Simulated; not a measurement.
# Width of the whole s-p valence band of zinc-blende AlSb at several levels of theory

No measured width is given for comparison.

```json
[
 {"level (code)": "LDA", "value (eV)": "10.78", "cell (Å³/atom)": "28.87"},
 {"level (code)": "PBE", "value (eV)": "10.73", "cell (Å³/atom)": "28.87"},
 {"level (code)": "PBEsol", "value (eV)": "10.76", "cell (Å³/atom)": "28.87"},
 {"level (code)": "PBE-D4", "value (eV)": "10.70", "cell (Å³/atom)": "29.02"},
 {"level (code)": "rVV10", "value (eV)": "10.45", "cell (Å³/atom)": "30.49"},
 {"level (code)": "r²SCAN-D4", "value (eV)": "11.10", "cell (Å³/atom)": "29.16"},
 {"level (code)": "r²SCAN+rVV10", "value (eV)": "11.10", "cell (Å³/atom)": "29.19"},
 {"level (code)": "HSE06", "value (eV)": "11.84", "cell (Å³/atom)": "28.87"},
 {"level (code)": "Hartree–Fock", "value (eV)": "15.20", "cell (Å³/atom)": "28.87"}
]
```

Widths are read from band energies on the run's k points.  Values are at the measured cell; PBE-D4 at the level's own equilibrium cell; rVV10 at the level's own relaxed cell; r²SCAN-D4 at the level's own equilibrium cell; r²SCAN+rVV10 at the level's own equilibrium cell. Cutoffs and k meshes differ between the levels. The program's density-functional and Hartree–Fock values are scalar-relativistic unless marked +SOC, with PAW data made under PBE.

The program is a quantum-chemistry and plane-wave code.
